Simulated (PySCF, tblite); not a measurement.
# C₄H₇N: protonation, NMR shifts, part 2 of 2

tblite 0.8.0 and PySCF 2.14.0. Atoms count from 0. Earlier steps stand in the parts before.

## 11. Single point (C₄H₈N+): wB97X-D3(BJ)/def2-TZVP

Geometry: PBE0-D3(BJ)/def2-SVP.

What the job is given:

```
{"job": {"kind": "sp", "xc": "wB97X", "basis": "def2-TZVP", "d3": "d3bj", "grid": 2}, "charge": 1, "multiplicity": 1}
C      1.042592    -0.833193     0.284809
C      0.046733     0.084487    -0.445788
C     -1.428515    -0.299055    -0.235356
C      0.259393     1.456441    -0.047781
N      0.424498     2.543248     0.285029
H      0.854140    -0.838564     1.367443
H      0.893183    -1.852902    -0.095917
H      2.085963    -0.546178     0.096822
H      0.275528     0.087738    -1.530063
H     -2.112074     0.365128    -0.781225
H     -1.562783    -1.319800    -0.618894
H     -1.689155    -0.294740     0.832202
H      0.571861     3.506022     0.571123
```

The program printed:

```text
coarse grid: 10368 points
cycle   1  E = -211.8469766502  dE =  9.759e-01  |g| = 4.071e-01  |ddm| = 2.477e+00
cycle   2  E = -211.8706498280  dE = -2.367e-02  |g| = 3.526e-01  |ddm| = 6.042e-01
cycle   3  E = -211.8947567007  dE = -2.411e-02  |g| = 1.084e-01  |ddm| = 2.191e-01
cycle   4  E = -211.8968666646  dE = -2.110e-03  |g| = 3.020e-02  |ddm| = 8.308e-02
cycle   5  E = -211.8970560860  dE = -1.894e-04  |g| = 3.515e-03  |ddm| = 3.651e-02
cycle   6  E = -211.8970591890  dE = -3.103e-06  |g| = 1.206e-03  |ddm| = 8.292e-03
final grid: 98800 points
cycle   7  E = -211.8805044911  dE = -4.413e-05  |g| = 3.136e-03  |ddm| = 5.742e-02
cycle   8  E = -211.8805055565  dE = -1.065e-06  |g| = 2.420e-03  |ddm| = 4.994e-03
cycle   9  E = -211.8805067697  dE = -1.213e-06  |g| = 6.477e-04  |ddm| = 1.576e-03
cycle  10  E = -211.8805068379  dE = -6.814e-08  |g| = 2.677e-04  |ddm| = 4.723e-04
cycle  11  E = -211.8805068532  dE = -1.529e-08  |g| = 3.218e-05  |ddm| = 2.172e-04
cycle  12  E = -211.8805068535  dE = -2.989e-10  |g| = 9.076e-06  |ddm| = 5.121e-05
converged SCF energy = -211.8805068535
```

It took 7.7 s on 1 thread of Arm Neoverse V2, shared host; peak memory 0.66 GiB.

## 12. Protonation: wB97X-D3(BJ)/def2-TZVP

This step combines the energies above: geometries from PBE0-D3(BJ)/def2-SVP, zero-point and thermal terms from PBE0-D3(BJ)/def2-SVP.

What the job is given:

```
{"job": {"kind": "pa", "geom": {"xc": "PBE0", "basis": "def2-SVP", "d3": "d3bj", "grid": 1}, "hess": 1, "level": {"xc": "wB97X", "basis": "def2-TZVP", "d3": "d3bj"}}, "charge": 0, "multiplicity": 1}
C      1.026228    -0.853670     0.251593
C      0.142538     0.233001    -0.364263
C     -1.348994    -0.041212    -0.161806
C      0.499935     1.549695     0.170958
N      0.776878     2.583567     0.611875
H      0.861753    -0.919721     1.337560
H      0.781374    -1.829594    -0.193183
H      2.092673    -0.651312     0.078761
H      0.347136     0.279861    -1.448234
H     -1.968477     0.742187    -0.620807
H     -1.615811    -1.006248    -0.617580
H     -1.594099    -0.087604     0.909899
```

Output (the driver's rows laid out field by field):

```text
protonation site by site, wB97X-D3(BJ)/def2-TZVP // PBE0-D3(BJ)/def2-SVP

row 1
  formula                 C4H8N
  charge                  1
  multiplicity            1
  smiles                  CC(C)C#[NH+]
  kept                    yes
  pieces                  1
  point_group             Cs
  atom                    4
  element                 N
  electronic              839.54
  enthalpy                815.82
  free_energy             785.4
  share_gas               1.0
```

It took 5 min on 1 thread of Arm Neoverse V2, shared host; peak memory 0.66 GiB.

Energy given off on adding a proton (kJ/mol, gas phase, 298 K for the thermal columns):

```csv
site,product,electronic,enthalpy,free energy
N4,CC(C)C#[NH+],839.5,815.8,785.4
```

## 13. NMR shifts: GIAO PBE0/pcSseg-1

Settings changed since step 12:

```diff
@@ -1,2 +1,2 @@
-{"job": {"kind": "pa", "geom": {"xc": "PBE0", "basis": "def2-SVP", "d3": "d3bj", "grid": 1}, "hess": 1, "level": {"xc": "wB97X", "basis": "def2-TZVP", "d3": "d3bj"}}, "charge": 0, "multiplicity": 1}
+{"job": {"kind": "nmr", "xc": "PBE0", "basis": "pcSseg-1", "pop": false}, "charge": 0, "multiplicity": 1}
 C      1.026228    -0.853670     0.251593
```

With the program's defaults for keys left out, this is: GIAO PBE0/pcSseg-1 NMR shielding, non-relativistic, gas phase.

The program printed:

```text
coarse grid: 9752 points
cycle   1  E = -211.0162056694  dE =  3.718e-01  |g| = 4.466e-01  |ddm| = 2.919e+00
cycle   2  E = -210.8913224047  dE =  1.249e-01  |g| = 8.904e-01  |ddm| = 1.032e+00
cycle   3  E = -211.0624376175  dE = -1.711e-01  |g| = 1.356e-01  |ddm| = 6.832e-01
cycle   4  E = -211.0666542125  dE = -4.217e-03  |g| = 3.319e-02  |ddm| = 1.095e-01
cycle   5  E = -211.0669021988  dE = -2.480e-04  |g| = 7.051e-03  |ddm| = 3.400e-02
cycle   6  E = -211.0669144485  dE = -1.225e-05  |g| = 9.623e-04  |ddm| = 7.195e-03
cycle   7  E = -211.0669146415  dE = -1.930e-07  |g| = 2.972e-04  |ddm| = 1.073e-03
final grid: 93432 points
cycle   8  E = -211.0965711872  dE = -2.154e-05  |g| = 6.169e-03  |ddm| = 2.030e-02
cycle   9  E = -211.0965695299  dE =  1.657e-06  |g| = 6.730e-03  |ddm| = 1.011e-02
cycle  10  E = -211.0965809527  dE = -1.142e-05  |g| = 6.536e-04  |ddm| = 5.170e-03
cycle  11  E = -211.0965810233  dE = -7.060e-08  |g| = 3.641e-04  |ddm| = 7.374e-04
cycle  12  E = -211.0965810500  dE = -2.669e-08  |g| = 8.057e-05  |ddm| = 2.556e-04
cycle  13  E = -211.0965810514  dE = -1.461e-09  |g| = 1.056e-05  |ddm| = 6.044e-05
cycle  14  E = -211.0965810515  dE = -2.325e-11  |g| = 2.644e-06  |ddm| = 1.152e-05
converged SCF energy = -211.0965810515

GIAO shielding tensors (ppm)
atom      isotropic    diamagn.    paramagn.     s11        s22        s33       span
  0 C      162.525     246.645     -84.120    147.763    155.245    184.567     36.804
  1 C      163.228     246.408     -83.180    153.350    163.969    172.363     19.013
  2 C      162.520     246.646     -84.125    147.692    155.302    184.567     36.875
  3 C       56.207     261.146    -204.939    -66.917    -59.919    295.455    362.372
  4 N      -35.727     339.847    -375.574   -202.293   -196.569    291.681    493.974
  5 H       30.078      29.523       0.555     26.814     28.285     35.136      8.322
  6 H       30.282      29.455       0.827     26.134     27.985     36.727     10.593
  7 H       29.770      28.717       1.053     25.580     27.490     36.241     10.661
  8 H       29.012      29.564      -0.552     26.045     26.549     34.442      8.397
  9 H       29.771      28.718       1.054     25.578     27.500     36.237     10.659
 10 H       30.279      29.450       0.828     26.138     27.968     36.731     10.593
 11 H       30.079      29.525       0.555     26.813     28.290     35.136      8.323
```

Wall time 5.7 s (1 thread of Arm Neoverse V2, shared host); peak memory 0.56 GiB.

The references, computed at this level on geometries of the same kind, shield at (ppm): 1H TMS 31.27, 13C TMS 184.4, 15N NH3 265.7. Their shielding less the atom's gives the shift. The references are single molecules in the gas phase, so shifts against H2O, NH3, PH3, H3PO4 or CFCl3 are not on the usual liquid scales and can be off by tens of ppm. Atoms listed in one row are averaged.

```csv
atoms,environment,σ (ppm),δ (ppm),δ scaled to CDCl3
C3,nitrile carbon,56.2,128.2,124.0
"C0, C2",methyl carbon,162.5,21.9,20.7
C1,sp3 CH α to a nitrile,163.2,21.2,20.1
H8,hydrogen on an sp3 CH α to a nitrile,29.01,2.25,2.35
"H5, H6, H7, H9, H10, H11",hydrogen on a methyl carbon,30.04,1.22,1.38
N4,nitrile nitrogen,-35.7,301.4,–
```

The scaled column applies a straight-line fit of computed shieldings to shifts measured in CDCl3 (root-mean-square error 0.21 ppm for H, 2.0 ppm for C).

## 14. NMR shifts (C4H8N+): GIAO PBE0/pcSseg-1

What the job is given:

```
{"job": {"kind": "nmr", "xc": "PBE0", "basis": "pcSseg-1", "pop": false}, "charge": 1, "multiplicity": 1}
C      1.042592    -0.833193     0.284809
C      0.046733     0.084487    -0.445788
C     -1.428515    -0.299055    -0.235356
C      0.259393     1.456441    -0.047781
N      0.424498     2.543248     0.285029
H      0.854140    -0.838564     1.367443
H      0.893183    -1.852902    -0.095917
H      2.085963    -0.546178     0.096822
H      0.275528     0.087738    -1.530063
H     -2.112074     0.365128    -0.781225
H     -1.562783    -1.319800    -0.618894
H     -1.689155    -0.294740     0.832202
H      0.571861     3.506022     0.571123
```

With the program's defaults for keys left out, this is: GIAO PBE0/pcSseg-1 NMR shielding, non-relativistic, gas phase.

The program printed:

```text
coarse grid: 10368 points
cycle   1  E = -211.3477835649  dE =  7.618e-01  |g| = 3.644e-01  |ddm| = 2.981e+00
cycle   2  E = -211.3378587873  dE =  9.925e-03  |g| = 4.416e-01  |ddm| = 7.666e-01
cycle   3  E = -211.3811725400  dE = -4.331e-02  |g| = 1.160e-01  |ddm| = 3.445e-01
cycle   4  E = -211.3835298061  dE = -2.357e-03  |g| = 4.990e-02  |ddm| = 8.004e-02
cycle   5  E = -211.3840624481  dE = -5.326e-04  |g| = 5.589e-03  |ddm| = 2.893e-02
cycle   6  E = -211.3840680497  dE = -5.602e-06  |g| = 2.711e-03  |ddm| = 6.659e-03
final grid: 98800 points
cycle   7  E = -211.4129174728  dE = -2.134e-05  |g| = 8.625e-03  |ddm| = 2.351e-02
cycle   8  E = -211.4129054693  dE =  1.200e-05  |g| = 1.116e-02  |ddm| = 1.434e-02
cycle   9  E = -211.4129351951  dE = -2.973e-05  |g| = 2.892e-03  |ddm| = 8.359e-03
cycle  10  E = -211.4129368679  dE = -1.673e-06  |g| = 3.278e-04  |ddm| = 1.434e-03
cycle  11  E = -211.4129368917  dE = -2.379e-08  |g| = 7.955e-05  |ddm| = 2.903e-04
cycle  12  E = -211.4129368933  dE = -1.537e-09  |g| = 1.171e-05  |ddm| = 7.189e-05
cycle  13  E = -211.4129368933  dE = -3.138e-11  |g| = 1.895e-06  |ddm| = 1.563e-05
converged SCF energy = -211.4129368933

GIAO shielding tensors (ppm)
atom      isotropic    diamagn.    paramagn.     s11        s22        s33       span
  0 C      165.677     246.451     -80.774    150.308    159.742    186.982     36.673
  1 C      163.611     248.921     -85.310    144.049    163.401    183.384     39.335
  2 C      165.673     246.139     -80.466    150.285    159.774    186.959     36.674
  3 C       58.401     264.666    -206.265    -59.362    -51.932    286.499    345.861
  4 N      110.965     330.272    -219.307     15.895     19.857    297.144    281.249
  5 H       29.419      28.605       0.814     25.560     27.402     35.295      9.735
  6 H       29.183      27.941       1.242     24.664     26.652     36.233     11.569
  7 H       29.261      27.688       1.573     24.573     26.779     36.432     11.859
  8 H       27.776      28.070      -0.295     24.661     24.921     33.745      9.085
  9 H       29.264      27.385       1.880     24.575     26.790     36.429     11.854
 10 H       29.180      27.746       1.434     24.668     26.638     36.236     11.568
 11 H       29.419      28.399       1.020     25.557     27.405     35.295      9.738
 12 H       25.057      28.717      -3.660     18.612     18.650     37.910     19.298
```

Run time: 6.4 s. Hardware: 1 thread of Arm Neoverse V2, shared host; peak memory 0.66 GiB.

Shifts follow as δ = σ(reference) − σ, with reference shieldings (ppm) from runs at the same level and on the same kind of geometry: 1H TMS 31.27, 13C TMS 184.4, 15N NH3 265.7. The references are single molecules in the gas phase, so shifts against H2O, NH3, PH3, H3PO4 or CFCl3 are not on the usual liquid scales and can be off by tens of ppm. Atoms listed in one row are averaged.

```csv
atoms,environment,σ (ppm),δ (ppm)
C3,nitrilium-type carbon,58.4,126.0
C1,sp3 CH α to a nitrile,163.6,20.8
"C0, C2",methyl carbon,165.7,18.7
H12,hydrogen on a nitrogen bonded to C,25.06,6.21
H8,hydrogen on an sp3 CH α to a nitrile,27.78,3.49
"H5, H6, H7, H9, H10, H11",hydrogen on a methyl carbon,29.29,1.98
N4,"nitrogen bonded to C, H",111.0,154.7
```

## 15. Spectra of the species

What the job is given:

```
{"job": {"kind": "pa", "geom": {"xc": "PBE0", "basis": "def2-SVP", "d3": "d3bj", "grid": 1}, "hess": 1, "level": {"xc": "wB97X", "basis": "def2-TZVP", "d3": "d3bj"}, "spectra": true}, "charge": 0, "multiplicity": 1}
C      1.026228    -0.853670     0.251593
C      0.142538     0.233001    -0.364263
C     -1.348994    -0.041212    -0.161806
C      0.499935     1.549695     0.170958
N      0.776878     2.583567     0.611875
H      0.861753    -0.919721     1.337560
H      0.781374    -1.829594    -0.193183
H      2.092673    -0.651312     0.078761
H      0.347136     0.279861    -1.448234
H     -1.968477     0.742187    -0.620807
H     -1.615811    -1.006248    -0.617580
H     -1.594099    -0.087604     0.909899
```

The program printed:

```text
nmr CC(C)C#N +0: GIAO PBE0/pcSseg-1 NMR shielding, non-relativistic, gas phase
nmr CC(C)C#[NH+] +1: GIAO PBE0/pcSseg-1 NMR shielding, non-relativistic, gas phase
```

It took 12 s on 1 thread of Arm Neoverse V2, shared host; peak memory 0.66 GiB.

This step only lists the spectra that were run on the species above.

## 16. Single point (C4H7N): PBE0-D3(BJ)/def2-TZVP

Geometry: PBE0-D3(BJ)/def2-SVP.

Settings changed since step 15:

```diff
@@ -1,2 +1,2 @@
-{"job": {"kind": "pa", "geom": {"xc": "PBE0", "basis": "def2-SVP", "d3": "d3bj", "grid": 1}, "hess": 1, "level": {"xc": "wB97X", "basis": "def2-TZVP", "d3": "d3bj"}, "spectra": true}, "charge": 0, "multiplicity": 1}
+{"job": {"kind": "sp", "xc": "PBE0", "basis": "def2-TZVP", "d3": "d3bj", "grid": 2}, "charge": 0, "multiplicity": 1}
 C      1.026228    -0.853670     0.251593
```

The program printed:

```text
coarse grid: 9752 points
cycle   1  E = -211.1636917635  dE =  3.627e-01  |g| = 4.633e-01  |ddm| = 2.471e+00
cycle   2  E = -211.0374742027  dE =  1.262e-01  |g| = 9.033e-01  |ddm| = 1.536e+00
cycle   3  E = -211.2113759931  dE = -1.739e-01  |g| = 1.513e-01  |ddm| = 1.094e+00
cycle   4  E = -211.2164516614  dE = -5.076e-03  |g| = 3.889e-02  |ddm| = 1.111e-01
cycle   5  E = -211.2167916376  dE = -3.400e-04  |g| = 8.170e-03  |ddm| = 4.311e-02
cycle   6  E = -211.2168080092  dE = -1.637e-05  |g| = 1.120e-03  |ddm| = 9.329e-03
cycle   7  E = -211.2168082787  dE = -2.694e-07  |g| = 3.628e-04  |ddm| = 1.687e-03
final grid: 93432 points
cycle   8  E = -211.2050951076  dE = -4.742e-05  |g| = 6.378e-03  |ddm| = 7.070e-02
cycle   9  E = -211.2050933456  dE =  1.762e-06  |g| = 6.825e-03  |ddm| = 1.181e-02
cycle  10  E = -211.2051048161  dE = -1.147e-05  |g| = 8.973e-04  |ddm| = 5.069e-03
cycle  11  E = -211.2051049326  dE = -1.165e-07  |g| = 5.619e-04  |ddm| = 1.340e-03
cycle  12  E = -211.2051049951  dE = -6.251e-08  |g| = 1.208e-04  |ddm| = 4.347e-04
cycle  13  E = -211.2051049984  dE = -3.352e-09  |g| = 1.541e-05  |ddm| = 9.787e-05
converged SCF energy = -211.2051049984
```

Run time: 6 s. Hardware: 1 thread of Arm Neoverse V2, shared host; peak memory 0.63 GiB.

## 17. Single point (C4H8N+): PBE0-D3(BJ)/def2-TZVP

Geometry: PBE0-D3(BJ)/def2-SVP.

What the job is given:

```
{"job": {"kind": "sp", "xc": "PBE0", "basis": "def2-TZVP", "d3": "d3bj", "grid": 2}, "charge": 1, "multiplicity": 1}
C      1.042592    -0.833193     0.284809
C      0.046733     0.084487    -0.445788
C     -1.428515    -0.299055    -0.235356
C      0.259393     1.456441    -0.047781
N      0.424498     2.543248     0.285029
H      0.854140    -0.838564     1.367443
H      0.893183    -1.852902    -0.095917
H      2.085963    -0.546178     0.096822
H      0.275528     0.087738    -1.530063
H     -2.112074     0.365128    -0.781225
H     -1.562783    -1.319800    -0.618894
H     -1.689155    -0.294740     0.832202
H      0.571861     3.506022     0.571123
```

The program printed:

```text
coarse grid: 10368 points
cycle   1  E = -211.5009701202  dE =  7.462e-01  |g| = 3.789e-01  |ddm| = 2.504e+00
cycle   2  E = -211.4895975429  dE =  1.137e-02  |g| = 4.553e-01  |ddm| = 7.174e-01
cycle   3  E = -211.5353942828  dE = -4.580e-02  |g| = 1.189e-01  |ddm| = 3.146e-01
cycle   4  E = -211.5376392885  dE = -2.245e-03  |g| = 5.989e-02  |ddm| = 7.871e-02
cycle   5  E = -211.5384029546  dE = -7.637e-04  |g| = 6.312e-03  |ddm| = 3.218e-02
cycle   6  E = -211.5384100538  dE = -7.099e-06  |g| = 2.968e-03  |ddm| = 7.742e-03
final grid: 98800 points
cycle   7  E = -211.5259791876  dE = -5.055e-05  |g| = 8.769e-03  |ddm| = 8.259e-02
cycle   8  E = -211.5259657091  dE =  1.348e-05  |g| = 1.146e-02  |ddm| = 1.319e-02
cycle   9  E = -211.5259965493  dE = -3.084e-05  |g| = 2.978e-03  |ddm| = 7.706e-03
cycle  10  E = -211.5259982889  dE = -1.740e-06  |g| = 4.208e-04  |ddm| = 1.387e-03
cycle  11  E = -211.5259983249  dE = -3.601e-08  |g| = 1.210e-04  |ddm| = 3.664e-04
cycle  12  E = -211.5259983285  dE = -3.595e-09  |g| = 1.773e-05  |ddm| = 1.083e-04
converged SCF energy = -211.5259983285
```

Wall time 6.3 s (1 thread of Arm Neoverse V2, shared host); peak memory 0.62 GiB.

## 18. Protonation: PBE0-D3(BJ)/def2-TZVP

This step combines the energies above: geometries from PBE0-D3(BJ)/def2-SVP, zero-point and thermal terms from PBE0-D3(BJ)/def2-SVP.

What the job is given:

```
{"job": {"kind": "pa", "geom": {"xc": "PBE0", "basis": "def2-SVP", "d3": "d3bj", "grid": 1}, "hess": 1, "level": {"xc": "PBE0", "basis": "def2-TZVP", "d3": "d3bj"}}, "charge": 0, "multiplicity": 1}
C      1.026228    -0.853670     0.251593
C      0.142538     0.233001    -0.364263
C     -1.348994    -0.041212    -0.161806
C      0.499935     1.549695     0.170958
N      0.776878     2.583567     0.611875
H      0.861753    -0.919721     1.337560
H      0.781374    -1.829594    -0.193183
H      2.092673    -0.651312     0.078761
H      0.347136     0.279861    -1.448234
H     -1.968477     0.742187    -0.620807
H     -1.615811    -1.006248    -0.617580
H     -1.594099    -0.087604     0.909899
```

Output (the driver's rows laid out field by field):

```text
protonation site by site, PBE0-D3(BJ)/def2-TZVP // PBE0-D3(BJ)/def2-SVP

row 1
  formula                 C4H8N
  charge                  1
  multiplicity            1
  smiles                  CC(C)C#[NH+]
  kept                    yes
  pieces                  1
  point_group             Cs
  atom                    4
  element                 N
  electronic              842.51
  enthalpy                818.79
  free_energy             788.37
  share_gas               1.0
```

It took 12 s on 1 thread of Arm Neoverse V2, shared host; peak memory 0.62 GiB.

Energy given off on adding a proton (kJ/mol, gas phase, 298 K for the thermal columns):

| site | product | electronic | enthalpy | free energy |
| --- | --- | --- | --- | --- |
| N4 | CC(C)C#[NH+] | 842.5 | 818.8 | 788.4 |

## 19. Summary of results

What follows sums up all 2 parts.

| quantity | value |
| --- | --- |
| strongest single infrared mode (GFN2-xTB) | 2412 cm⁻¹, 175 km/mol |
| zero-point energy (GFN2-xTB) | 63.4 kcal/mol |
| point group | Cs |
| rotational constants (main isotopes) | 7.96, 3.97, 2.90 GHz |
| proton affinity (−ΔH), N4 (wB97X-D3(BJ)/def2-TZVP) | 815.8 kJ/mol |
| 13C shifts against TMS (PBE0/pcSseg-1, means over atoms taken as alike) | 128.2, 21.9, 21.2 ppm |
| 1H shifts against TMS (PBE0/pcSseg-1, means over atoms taken as alike) | 2.25, 1.22 ppm |
| 15N shifts against NH3 (PBE0/pcSseg-1) | 301.4 ppm |
| proton affinity (−ΔH), N4 (PBE0-D3(BJ)/def2-TZVP) | 818.8 kJ/mol |

What this shows: No mode is imaginary among the 30: a minimum at this level. The strongest single mode, at 2412 cm⁻¹, moves mainly C3 and N4. Unscaled tight-binding wavenumbers are off by several per cent, some by more. Its intensities can rank the bands wrongly. Over 2 steps the energy fell by 0.042 eV; of the close pairs, C1–C3 changed most, 1.446 to 1.466 Å (PBE0/def2-SVP). The proton affinity (−ΔH) at N4 is 815.8 kJ/mol at wB97X-D3(BJ)/def2-TZVP; zero-point and thermal terms move it by -23.7 kJ/mol from the electronic value. At PBE0/pcSseg-1: The largest span, 494 ppm, is at N4, where the paramagnetic term is -376 ppm.
